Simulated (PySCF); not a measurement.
# Data sheet of HN2+ (SMILES N#[NH+])

```json
[
 {"quantity": "highest occupied level", "value": "-23.91 eV", "level": "CAM-B3LYP/def2-TZVPD, PySCF", "conditions": "[1]"},
 {"quantity": "highest occupied level", "value": "-20.25 eV", "level": "PBE/def2-TZVPD, PySCF", "conditions": "[2]"},
 {"quantity": "highest occupied level", "value": "-22.33 eV", "level": "PBE0/def2-TZVPD, PySCF", "conditions": "[2]"},
 {"quantity": "highest occupied level", "value": "-20.84 eV", "level": "r2SCAN/def2-TZVPD, PySCF", "conditions": "[2]"},
 {"quantity": "highest occupied level", "value": "-24.96 eV", "level": "ωB97X/def2-TZVPD, PySCF", "conditions": "[1]"},
 {"quantity": "mean static polarisability", "value": "9.86 bohr³", "level": "CAM-B3LYP/def2-TZVPD, PySCF", "conditions": "[1]"},
 {"quantity": "mean static polarisability", "value": "9.92 bohr³", "level": "PBE/def2-TZVPD, PySCF", "conditions": "[2]"},
 {"quantity": "mean static polarisability", "value": "9.80 bohr³", "level": "PBE0/def2-TZVPD, PySCF", "conditions": "[2]"},
 {"quantity": "mean static polarisability", "value": "9.77 bohr³", "level": "r2SCAN/def2-TZVPD, PySCF", "conditions": "[2]"},
 {"quantity": "mean static polarisability", "value": "9.81 bohr³", "level": "ωB97X/def2-TZVPD, PySCF", "conditions": "[1]"},
 {"quantity": "orbital gap", "value": "15.13 eV", "level": "CAM-B3LYP/def2-TZVPD, PySCF", "conditions": "[1]"},
 {"quantity": "orbital gap", "value": "8.73 eV", "level": "PBE/def2-TZVPD, PySCF", "conditions": "[2]"},
 {"quantity": "orbital gap", "value": "12.23 eV", "level": "PBE0/def2-TZVPD, PySCF", "conditions": "[2]"},
 {"quantity": "orbital gap", "value": "9.61 eV", "level": "r2SCAN/def2-TZVPD, PySCF", "conditions": "[2]"},
 {"quantity": "orbital gap", "value": "17.48 eV", "level": "ωB97X/def2-TZVPD, PySCF", "conditions": "[1]"}
]
```

[1] gas phase, geometry PBE0-D3(BJ)/def2-TZVPD. [2] gas phase, geometry B3LYP-D3(BJ)/def2-TZVPD.

Levels differ between rows, so values are not all on one footing.
